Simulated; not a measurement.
Gas-phase enthalpy of formation at 298 K, by the atomisation route, of CC1CCCC1 (SMILES; C6H12). Geometries: B3LYP-D3(BJ)/def2-TZVP minima from the program, one conformer each, not searched for the lowest. Valence correlation only, unless marked. UHF or UKS for open shells. Spin-orbit coupling is left out. Non-relativistic. CBS(X,Y): correlation extrapolated as X^-3; Hartree-Fock from the larger set. Thermal terms are rigid-rotor harmonic-oscillator values from B3LYP-D3(BJ) frequencies at 298.15 K and 1 atm. 1 Eh = 627.5095 kcal/mol.

| species | count | E, CCSD(T)/CBS(cc-pVTZ,cc-pVQZ) (Eh) | E, PBE/def2-TZVPD (Eh) | measured ΔHf at 0 K (kcal/mol) | H(298) - H(0) of the element (kcal/mol) |
|---|---|---|---|---|---|
| CC1CCCC1 | 1 | -235.53705 | -235.61195 | - | - |
| C atom | 6 | -37.78949 | -37.79605 | 169.98 | 0.25 |
| H atom | 12 | -0.49995 | -0.49962 | 51.63 | 1.01 |

Molecule: zero-point energy 105.57, H(298) - H(0) 4.72 kcal/mol. The route leaves out scalar relativity and anharmonic zero-point terms, the atoms' spin-orbit terms, and in the frozen-core level the core correlation. Atomic data: G2/97 table in ASE.

Measured: -25.4 kcal/mol (CRC Handbook, as tabulated in the package chemicals). This is an older compilation, not checked against later work.

Question: Work out De, D0 and ΔHf at 0 and 298 K at both levels, and their errors against the measured value.

Answer: 
The atoms' values sum to 1639.44 (0 K) and 13.62 (thermal), in kcal/mol.
- CCSD(T)/CBS(cc-pVTZ,cc-pVQZ): De = 1757.47; D0 = 1757.47 - 105.57 = 1651.90; ΔHf(0 K) = 1639.44 - 1651.90 = -12.46; ΔHf(298 K) = -12.46 + 4.72 - 13.62 = -21.36; error +4.0.
- PBE/def2-TZVPD: De = 1782.26; D0 = 1782.26 - 105.57 = 1676.69; ΔHf(0 K) = 1639.44 - 1676.69 = -37.25; ΔHf(298 K) = -37.25 + 4.72 - 13.62 = -46.15; error -20.8.
